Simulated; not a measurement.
C$_{2}$H$_{4}$FNO, SMILES `O/C=N/CF` from Hartree–Fock to CCSD(T)

```xyz
9

O    -1.054   -0.957   -1.755
C    -0.415   -0.138   -0.915
N    -0.088   -0.494    0.244
C     0.587    0.391    1.111
F     0.839    1.644    0.566
H    -1.184   -1.796   -1.292
H    -0.228    0.837   -1.363
H    -0.013    0.550    2.012
H     1.555   -0.037    1.390
```

Charge 0, multiplicity 1. The geometry is a stationary point of PBE0-D4/def2-TZVP. It is one conformer, not always the lowest. Frozen core, restricted reference, the Gaussian-basis code of the program. CBS rows extrapolate triple and quadruple zeta; past MP2 they add the triple-zeta difference.

| basis | HF (Eh) | MP2 corr. |
| --- | --- | --- |
| def2-SVP | -306.56245 | -0.79481 |
| def2-TZVPP | -306.93338 | -1.01067 |
| def2-QZVPP | -306.94714 | -1.08990 |

Task: Estimate the CCSD correlation energy and the (T) correction in each basis where they were run (hartree).

Result: 
```csv
basis,CCSD corr.,(T)
def2-SVP,-0.82599,-0.02295
def2-TZVPP,-1.02936,-0.04045
CBS(def2),-1.16728,as TZ
```

Wall-clock times of runs on this molecule (9 atoms): PBE0-D4/def2-SVP single point, 1.1 s; CCSD(T)/def2-SVP single point, 5.5 s; PBE0-D4/def2-TZVP relaxation, 29 s; CCSD(T)/def2-TZVPP single point, 2.3 min. They ran on 2 threads of Arm Neoverse V1. The hosts were shared with other jobs. The program was a development build.
